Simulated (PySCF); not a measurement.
# CH5NSi (SMILES C[Si]N): PBE0/cc-pV(D+d)Z

What is the vertical ionisation energy of CH5NSi at PBE0/cc-pV(D+d)Z? Input form: a Python script.

Program for the calculation: PySCF 2.14.0.

**1. The molecule**

The species is CH5NSi (8 atoms), meant as a singlet with charge 0. SMILES: `C[Si]N`. Geometry: relaxed at PBE0-D4/def2-TZVP. This is one conformer, not always the lowest.

Bond lengths: C1–Si2 1.904 Å, Si2–N3 1.709 Å, C1–H4 1.094 Å, C1–H5 1.094 Å, C1–H6 1.098 Å, N3–H7 1.008 Å, N3–H8 1.010 Å. Angles: C1–Si2–N3 98.7°, Si2–C1–H4 115.0°, Si2–C1–H5 110.7°, Si2–C1–H6 107.9°, Si2–N3–H7 121.7°, Si2–N3–H8 126.1°, H4–C1–H5 108.8°, H4–C1–H6 108.0°, H5–C1–H6 106.1°, H7–N3–H8 112.1°.

**2. The energy at PBE0/cc-pV(D+d)Z**

File calc.py:

```python
from pyscf import gto, dft

molecule = gto.M(
    atom='''
C   -0.660000   0.824700  -0.552100
Si   0.963800   0.653800   0.427700
N    0.932200  -1.034400   0.690700
H   -1.026400  -0.101800  -1.004300
H   -0.562500   1.583400  -1.334100
H   -1.431400   1.195000   0.135900
H    1.651200  -1.501900   1.220100
H    0.225200  -1.675700   0.360300
''',
    charge=0,
    max_memory=1860,
    basis='cc-pv(d+d)z',
    verbose=3,
)

mf = dft.RKS(molecule)
mf.xc = 'pbe0'
mf.grids.level = 4
mf.conv_tol = 1e-10
mf.kernel()
if not mf.converged:
    mf = mf.newton().run(mf.mo_coeff, mf.mo_occ)

e_tot = mf.e_tot
print('E = %.10f Eh' % e_tot)
```

Command:

```console
$ OMP_NUM_THREADS=1 python calc.py
```

The program printed:

```text
converged SCF energy = -385.121416121421
E = -385.1214161214 Eh
```

It took 9.9 s on 1 thread of Arm Neoverse V1, shared host; peak memory 0.38 GiB.

**3. The doublet cation at the same level**

File job.py:

```python
from pyscf import gto, dft

mol = gto.M(
    atom='''
C   -0.660000   0.824700  -0.552100
Si   0.963800   0.653800   0.427700
N    0.932200  -1.034400   0.690700
H   -1.026400  -0.101800  -1.004300
H   -0.562500   1.583400  -1.334100
H   -1.431400   1.195000   0.135900
H    1.651200  -1.501900   1.220100
H    0.225200  -1.675700   0.360300
''',
    max_memory=1860,
    charge=1,
    verbose=3,
    basis='cc-pv(d+d)z',
    spin=1,
)

mf = dft.UKS(mol)
mf.xc = 'pbe0'
mf.conv_tol = 1e-10
mf.grids.level = 4
mf.kernel()
if not mf.converged:
    mf = mf.newton().run(mf.mo_coeff, mf.mo_occ)

e_tot = mf.e_tot
print(f'total energy: {e_tot:.8f} hartree')
```

Command:

```console
$ OMP_NUM_THREADS=1 python job.py
```

The program printed:

```text
converged SCF energy = -384.82289939411  <S^2> = 0.75762777  2S+1 = 2.0076133
total energy: -384.82289939 hartree
```

Wall time 20 s (1 thread of Arm Neoverse V1, shared host); peak memory 0.39 GiB.

**4. What came out**

Level: PBE0/cc-pV(D+d)Z.

| quantity | value |
| --- | --- |
| singlet CH5NSi: total energy | -385.12142 Eh |
| singlet CH5NSi: dipole moment | 2.19 D |
| singlet CH5NSi: HOMO energy | -5.90 eV |
| singlet CH5NSi: LUMO energy | -0.86 eV |
| singlet CH5NSi: HOMO–LUMO gap | 5.04 eV |
| doublet cation: total energy | -384.82290 Eh |
| doublet cation: HOMO energy (highest over α and β) | -14.12 eV |
| doublet cation: LUMO energy (lowest over α and β) | -10.22 eV |
| doublet cation: ⟨S²⟩ | 0.758 |
| vertical ionisation energy (to the doublet cation) | 8.123 eV |

**Reading.** The vertical ionisation energy comes to 8.12 eV (784 kJ/mol). The negative HOMO energy of the first species, 5.90 eV, lies 2.22 eV below that difference. Mulliken charges (doublet cation) run from -0.28 on C1 to +0.73 on Si2.
